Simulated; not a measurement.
Molecular dynamics of BFH₄

input.yaml

```yaml
crystal:
  periodic: [false, false, false]
  atoms:
    - { symbol: B, position_ang: [0.012551, -0.24254, 0.011462] }
    - { symbol: F, position_ang: [0.011533, 0.074094, 1.626254] }
    - { symbol: H, position_ang: [1.059583, 0.107153, -0.45709] }
    - { symbol: H, position_ang: [-1.054993, 0.053289, -0.447851] }
    - { symbol: H, position_ang: [0.045852, -1.520197, 0.293621] }
    - { symbol: H, position_ang: [0.036874, -0.997698, 1.237805] }
basis:
  gaussian: { orbitals: def2-SVPD }
hamiltonian:
  xc: pbe0
  dispersion: d4
md:
  timestep: 0.5
  n_steps: 200
  ensemble: nve
  temperature: 300.0
  initial_velocities: maxwell_boltzmann
  seed: 4679
```

Run as:

```bash
$ dft run input.yaml --threads 1 --pin off --max-ram 2048MiB --backend cpu --events-out ev --progress --plain --runs-dir out
```

It starts at the highest image of a converged band, a first-order saddle point between two minima.

Output, in part (step lines, the closing report, with atoms numbered from 0):

```
md step     0: t =     0.00 fs  T =   300.0 K  F+E_penalty+E_count = -3450.62882513 eV  E_kin = 0.155112 eV  conserved = -3450.47371313 eV  (22 SCF iters)
md step     1: t =     0.50 fs  T =   288.2 K  F+E_penalty+E_count = -3450.62255445 eV  E_kin = 0.149012 eV  conserved = -3450.47354246 eV  (28 SCF iters)
md step     2: t =     1.00 fs  T =   256.3 K  F+E_penalty+E_count = -3450.60575992 eV  E_kin = 0.132499 eV  conserved = -3450.47326131 eV  (28 SCF iters)
md step     3: t =     1.50 fs  T =   212.2 K  F+E_penalty+E_count = -3450.58263458 eV  E_kin = 0.109690 eV  conserved = -3450.47294453 eV  (28 SCF iters)
md step     4: t =     2.00 fs  T =   165.2 K  F+E_penalty+E_count = -3450.55806410 eV  E_kin = 0.085415 eV  conserved = -3450.47264886 eV  (28 SCF iters)
md step     5: t =     2.50 fs  T =   124.3 K  F+E_penalty+E_count = -3450.53670309 eV  E_kin = 0.064292 eV  conserved = -3450.47241155 eV  (28 SCF iters)
md step     6: t =     3.00 fs  T =    96.9 K  F+E_penalty+E_count = -3450.52234052 eV  E_kin = 0.050085 eV  conserved = -3450.47225521 eV  (28 SCF iters)
md step     7: t =     3.50 fs  T =    87.6 K  F+E_penalty+E_count = -3450.51749999 eV  E_kin = 0.045307 eV  conserved = -3450.47219268 eV  (28 SCF iters)
[... lines left out ...]
Total energy: -3450.79209557 eV, -126.8142704814 hartree
Atom 0 at     0.017865    -0.400079    -1.264957 Å, force     0.283682    -0.425111    -0.355065 eV/Å
Atom 1 at     0.010282     0.060638     2.483903 Å, force    -0.036421     0.987029    -0.593184 eV/Å
Atom 2 at     1.038502     0.129385    -1.564217 Å, force     0.254627     0.420574     0.016017 eV/Å
Atom 3 at    -1.041453     0.085443    -1.436426 Å, force    -0.520151     0.473606     0.030964 eV/Å
Atom 4 at     0.079374    -1.520071    -0.892706 Å, force    -0.016298    -0.495684     0.324696 eV/Å
Atom 5 at    -0.022513     0.890896     2.043759 Å, force     0.034560    -0.960415     0.576571 eV/Å
Dipole moment:    -0.015804     0.335898    -0.159394 e Å
```

The steps, from the saved trajectory:

```csv
time (fs),T (K),potential energy less start (eV),conserved less start (meV/atom)
0,300,0.000,0.00
3,97,0.106,0.24
6,279,0.011,0.09
9,301,0.001,0.24
12,649,-0.180,0.00
15,699,-0.205,0.20
18,874,-0.296,0.14
21,984,-0.353,0.05
24,934,-0.327,0.10
27,834,-0.275,0.17
30,775,-0.245,0.17
33,852,-0.286,0.01
36,709,-0.210,0.20
39,765,-0.240,0.13
42,666,-0.188,0.18
45,800,-0.258,0.03
48,709,-0.210,0.23
51,781,-0.248,0.10
54,695,-0.203,0.15
57,769,-0.242,0.07
60,713,-0.213,0.21
63,792,-0.254,0.10
66,713,-0.213,0.14
69,725,-0.219,0.10
72,681,-0.196,0.19
75,743,-0.228,0.09
78,699,-0.206,0.13
81,700,-0.206,0.09
84,598,-0.153,0.20
87,689,-0.200,0.07
90,607,-0.158,0.18
93,681,-0.197,0.05
96,537,-0.121,0.22
99,628,-0.169,0.07
```

All steps were run. The conserved energy stayed within 0.3 meV per atom of its start (net change 0.07 meV per atom), so the integration is sound. The kinetic energy rose, since the run started high on the potential surface and went downhill. It ends in pieces (BH3 + FH), so much of that is their flight and rotation, not heat. A run of 0.1 ps of so small a system gives no equilibrium averages. The orbitals stay closed-shell, which can raise the energy where a bond breaks towards radicals; this wasn't checked here.

Between its relaxed ends the band would form B1–H5, F2–H6 and break B1–F2, H5–H6. These pairs go: B1–H5 1.31 → 1.18 Å, F2–H6 1.14 → 0.94 Å, B1–F2 1.65 → 3.78 Å, H5–H6 1.08 → 3.80 Å. In the last frame they stand as after the step (other bonds may differ from the relaxed reactants and products). It ends as BH3 + FH. Pairs count as bonded within 1.25 times the sum of covalent radii (0.12 Å more for H–H).

Last frame:

```xyz
6
Properties=species:S:1:pos:R:3
B 0.018 -0.400 -1.265
F 0.010 0.061 2.484
H 1.038 0.129 -1.564
H -1.042 0.085 -1.436
H 0.079 -1.520 -0.893
H -0.022 0.891 2.044
```

Time of the run: 4.4 min on 1 thread of Arm Neoverse V1 (shared host), peak memory 0.11 GiB.
